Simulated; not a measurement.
## Chalcopyrite ZnSnP2

The numbers are results of r²SCAN (PAW), not measurements.

Run with plane-wave cutoff 600 eV, 8×8×8 k mesh, scalar-relativistic PAW data made under PBE.

Cell (relaxed at this level):

```
CELL_PARAMETERS angstrom
     -2.82525     2.82525     5.66281
      2.82525    -2.82525     5.66281
      2.82525     2.82525    -5.66281
ATOMIC_POSITIONS crystal
  Zn 0.00000 0.00000 0.00000
  Zn 0.75000 0.25000 0.50000
  Sn 0.50000 0.50000 0.00000
  Sn 0.25000 0.75000 0.50000
  P  0.87500 0.89674 0.52174
  P  0.10326 0.62500 0.97826
  P  0.37500 0.35326 0.47826
  P  0.64674 0.12500 0.02174
```

Voigt–Reuss–Hill bulk modulus: 73.6 GPa
polycrystal shear modulus (Hill average): 43.7 GPa
Young modulus: 109 GPa
Poisson ratio: 0.252

Note: the relaxation could not lower the start's symmetry, so the cell can be a saddle point above a distorted one.

Elastic constants are with the ions relaxed.

Spin–orbit coupling is not included.

Static lattice: no zero-point or thermal effects.

Computing time: roughly 2.7 core-hours.

The program is a first-principles code.
